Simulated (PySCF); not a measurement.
Compound: C3H7S (charge -1).
Geometry (PBE0-D3(BJ)/def2-SVP, Å), atoms numbered from 1 in this order:
```
atom  x, y, z in Å
C1    -1.1506   -0.5550    0.0518
C2    -0.1197    0.5471   -0.1903
C3     1.2939   -0.0101   -0.0267
S4    -0.4021    1.9732    0.8978
H5    -1.0824   -0.8879    1.1022
H6    -1.0175   -1.4361   -0.6141
H7    -2.1652   -0.1511   -0.0888
H8    -0.2224    0.8547   -1.2549
H9     1.4401   -0.3175    1.0233
H10    1.5039   -0.8790   -0.6887
H11    2.0309    0.7816   -0.2326
```

The closed-shell ground state was solved at several levels (PySCF, density fitting, gas phase, non-relativistic). The geometry's basis has no diffuse functions, a weakness for an anion. Where the HOMO energy is positive, the finite basis confines the outermost electrons. No diffuse functions stand in pcSseg-1 and pcSseg-2, which bears on an anion's orbital energies.

| level | basis functions | total energy (Eh) | HOMO (eV) | LUMO (eV) | gap (eV) |
| --- | --- | --- | --- | --- | --- |
| PBE0/pcSseg-1 | 110 | -516.4269 | 0.52 | 5.70 | 5.18 |
| PBE/pcSseg-2 | 249 | -516.4790 | 1.14 | 3.71 | 2.57 |

(1) Estimate the row for wB97X-D/def2-SVPD, a basis of 143 functions; the other rows only guide the guess.

(2) Over all these levels, which gives the widest orbital gap and which the narrowest?

## Answers

(1) Total energy -516.5185 Eh, HOMO -1.84 eV, LUMO 5.95 eV, gap 7.79 eV.

(2) wB97X-D/def2-SVPD (range-separated hybrid) has the widest, 7.79 eV, and PBE/pcSseg-2 (GGA) the narrowest, 2.57 eV. Functional and basis both differ between the two, so the spread mixes both effects.

Note: wB97X-D ran without an empirical dispersion term, which enters the total energy and its gradient alone.

Wall times with 11 atoms in the input: PBE0/pcSseg-1 NMR shielding, 14 s; TDDFT wB97X-D/def2-SVPD, 30 s; PBE/pcSseg-2 NMR shielding, 47 s. They ran on one thread of Intel Xeon Platinum 8175M. The times give a sense of scale, and aren't a controlled comparison. The hosts were shared with other jobs, which can slow a run.
